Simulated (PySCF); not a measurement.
Isomers of C5H10O side by side.

PySCF, CAM-B3LYP/def2-SVPD, density fitting, gas phase; each molecule at its own PBE0-D3(BJ)/def2-SVP geometry, one conformer. Singlet excitations by full TDDFT with frozen cores, triplets by Tamm–Dancoff TDDFT and ionisation energies by ΔSCF, from the lowest of the holes tried. 

Torsions of the conformers computed, which needn't be the lowest (atom-mapped SMILES):
- `[OH:1][CH2:2][CH:3]1[CH2:4][CH2:5][CH2:6]1`: O1–C2–C3–C4 68°, H–O1–C2–C3 -58°
- `[CH3:1][CH2:2][CH2:3][CH2:4][CH:5]=[O:6]`: C1–C2–C3–C4 180°, C2–C3–C4–C5 -178°, C3–C4–C5–O6 1°
- `[CH3:1][CH2:2][O:3][CH:4]1[CH2:5][CH2:6]1`: C1–C2–O3–C4 179°, C2–O3–C4–C5 -83°
- `[CH2:1]=[CH:2][O:3][CH:4]([CH3:5])[CH3:6]`: C1–C2–O3–C4 1°, C2–O3–C4–C5 -158°
- `[CH3:1][C:2](=[O:3])[CH:4]([CH3:5])[CH3:6]`: C1–C2–C4–C5 -178°

Reference: `C1CCOCC1`, with HOMO energy -8.66 eV, LUMO energy 1.40 eV, lowest singlet excitation 7.21 eV, lowest triplet excitation 7.04 eV, mean polarisability 62.6 au, dipole moment 1.55 D and vertical ionisation energy 9.50 eV.

Changes against it:

```json
{"molecule": "CCOC1CC1", "Δ electronic energy (kcal/mol)": "+25.6", "Δ HOMO energy (eV)": "+0.02", "Δ LUMO energy (eV)": "+0.11", "Δ lowest singlet excitation (eV)": "-0.02", "Δ lowest triplet excitation (eV)": "0.00", "Δ mean polarisability (au)": "+2.3", "Δ dipole moment (D)": "-0.36", "Δ vertical ionisation energy (eV)": "-0.06"}
{"molecule": "C=COC(C)C", "Δ electronic energy (kcal/mol)": "+15.9", "Δ HOMO energy (eV)": "+0.71", "Δ LUMO energy (eV)": "-0.03", "Δ lowest singlet excitation (eV)": "-0.72", "Δ lowest triplet excitation (eV)": "-2.72", "Δ mean polarisability (au)": "+4.7", "Δ dipole moment (D)": "-0.45", "Δ vertical ionisation energy (eV)": "-0.68"}
{"molecule": "CC(=O)C(C)C", "Δ electronic energy (kcal/mol)": "-4.8", "Δ HOMO energy (eV)": "+0.01", "Δ LUMO energy (eV)": "-0.71", "Δ lowest singlet excitation (eV)": "-2.75", "Δ lowest triplet excitation (eV)": "-3.14", "Δ mean polarisability (au)": "+1.7", "Δ dipole moment (D)": "+1.50", "Δ vertical ionisation energy (eV)": "-0.01"}
```

Rows whose labels were lost:

```
row  Δ electronic energy (kcal/mol)  Δ HOMO energy (eV)  Δ LUMO energy (eV)  Δ lowest singlet excitation (eV)  Δ lowest triplet excitation (eV)  Δ mean polarisability (au)  Δ dipole moment (D)  Δ vertical ionisation energy (eV)
  P                            +2.0               -0.29               -0.86                             -2.83                             -3.26                        +2.8                +1.30                              +0.48
  Q                           +17.8               -0.60               -0.13                             -0.17                             -0.31                        +0.8                +0.30                              +0.70
```

**Question.** Which row belongs to which of `OCC1CCC1` and `CCCCC=O`?

**Answer.** P = `CCCCC=O` and Q = `OCC1CCC1`. P and Q are told apart most clearly by the lowest triplet excitation (-3.26 against -0.31 eV).

Time and hardware: 6 timed runs behind this (TDDFT CAM-B3LYP/def2-SVPD; inputs of 16 atoms) took 46 s to 2.7 min of wall time each (median 69 s), on one thread of various Arm Neoverse and Intel Xeon processors (where recorded). Some hosts were shared with other jobs, which can slow a run.
